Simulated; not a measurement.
Input (B3LYP-D3(BJ)/def2-TZVP):

Input:
```yaml
crystal:
  periodic: [false, false, false]
  atoms:
    - {symbol: C, position_ang: [-0.59194179, 0.06308796, 0.01446359]}
    - {symbol: N, position_ang: [0.86893101, -0.07984878, -0.30393368]}
    - {symbol: H, position_ang: [-1.11305483, -0.64720832, -0.63198826]}
    - {symbol: H, position_ang: [-0.82547808, 1.07826366, -0.30711307]}
    - {symbol: H, position_ang: [-0.86494594, -0.04589303, 1.07093745]}
    - {symbol: H, position_ang: [1.10852179, -0.99826483, -0.00022719]}
    - {symbol: H, position_ang: [1.42354140, 0.60309907, 0.22547956]}
basis:
  gaussian:
    orbitals: def2-TZVP
hamiltonian:
  xc: b3lyp
  dispersion: d3bj
magnetization: {spin_polarized: true, initial_magnetization: 2}
relax: {f_tol: 0.002, max_steps: 150}
```

End of the output:

```
mean field: 0.25 GiB planned
mean field -2605.14069946 eV, -95.7371548773 hartree, gradient 2.2e-5 eV, S^2 2.005567; 0 other end points of the search recorded, 0 dependent functions left out
the calculation of the forces begins
reference -2605.14092286 eV, -95.7371630872 hartree; 10, 8 occupied and 82, 84 virtual orbitals, 555 factors
relax step  17: F+E_penalty+E_count = -2605.26280626 eV  Δ(F+E_penalty+E_count) = +3.225e-5 eV  max|allowed force component| = 7.216e-2 eV/Å  Δτ_max = 0.0292 Å  (33 SCF iters, rejected (line search))
these checks for a lower state are left out or cut short: starts, cluster_reference, orbital_swaps, neighbouring_geometries, increment
integrals: 0.02 GiB planned
555 factors; their error is unknown
mean field: 0.25 GiB planned
mean field -2605.14058462 eV, -95.7371506571 hartree, gradient 1.8e-5 eV, S^2 2.005563; 0 other end points of the search recorded, 0 dependent functions left out
the calculation of the forces begins
reference -2605.14080783 eV, -95.7371588600 hartree; 10, 8 occupied and 82, 84 virtual orbitals, 555 factors
relax step  18: F+E_penalty+E_count = -2605.26288031 eV  Δ(F+E_penalty+E_count) = -4.180e-5 eV  max|allowed force component| = 1.987e-3 eV/Å  Δτ_max = 0.0143 Å  (34 SCF iters, accepted)
these checks for a lower state are left out or cut short: starts, cluster_reference, orbital_swaps, neighbouring_geometries, increment
integrals: 0.02 GiB planned
555 factors; their error is unknown
mean field: 0.25 GiB planned
mean field -2605.14067157 eV, -95.7371538523 hartree, gradient 2.2e-5 eV, S^2 2.005566; 0 other end points of the search recorded, 0 dependent functions left out
the calculation of the forces begins
reference -2605.14089485 eV, -95.7371620578 hartree; 10, 8 occupied and 82, 84 virtual orbitals, 555 factors
relax step  19: F+E_penalty+E_count = -2605.26288545 eV  Δ(F+E_penalty+E_count) = -5.139e-6 eV  max|allowed force component| = 2.503e-3 eV/Å  Δτ_max = 0.0076 Å  (34 SCF iters, accepted)
these checks for a lower state are left out or cut short: starts, cluster_reference, orbital_swaps, neighbouring_geometries, increment
integrals: 0.02 GiB planned
555 factors; their error is unknown
mean field: 0.25 GiB planned
mean field -2605.14072244 eV, -95.7371557220 hartree, gradient 1.9e-5 eV, S^2 2.005568; 0 other end points of the search recorded, 0 dependent functions left out
the calculation of the forces begins
reference -2605.14094575 eV, -95.7371639285 hartree; 10, 8 occupied and 82, 84 virtual orbitals, 555 factors
relax step  20: F+E_penalty+E_count = -2605.26288640 eV  Δ(F+E_penalty+E_count) = -9.486e-7 eV  max|allowed force component| = 1.941e-3 eV/Å  Δτ_max = 0.0052 Å  (34 SCF iters, accepted)
integrals: 0.02 GiB planned
555 factors; their error is unknown
mean field: 0.25 GiB planned
mean field evaluation 160: about -2596.0671 eV, gradient 4.3e1 eV
mean field -2605.14072244 eV, -95.7371557220 hartree, gradient 7.1e-5 eV, S^2 2.005568; 1 other end points of the search recorded, 0 dependent functions left out
the calculation of the forces begins
reference -2605.14094575 eV, -95.7371639284 hartree; 10, 8 occupied and 82, 84 virtual orbitals, 555 factors
Total energy: -2605.26310971 eV, -95.7416533710 hartree
Atom 0 at    -0.660517    -0.030553     0.045911 Å, force     0.000047     0.000803     0.000958 eV/Å
Atom 1 at     0.751768    -0.277237     0.014184 Å, force     0.000245    -0.001570    -0.001941 eV/Å
Atom 2 at    -1.185879    -0.610929    -0.727064 Å, force     0.000272    -0.000016     0.000015 eV/Å
Atom 3 at    -0.865589     1.028728    -0.107837 Å, force    -0.000435    -0.000109     0.000500 eV/Å
Atom 4 at    -1.098328    -0.341770     1.006142 Å, force    -0.000374     0.000163    -0.000708 eV/Å
Atom 5 at     0.909290    -1.280410     0.157053 Å, force     0.000437     0.000955     0.000932 eV/Å
Atom 6 at     2.154830     1.485407    -0.320770 Å, force    -0.000191    -0.000227     0.000245 eV/Å
Dipole moment:    -0.423589    -0.351606     0.073808 e Å
```
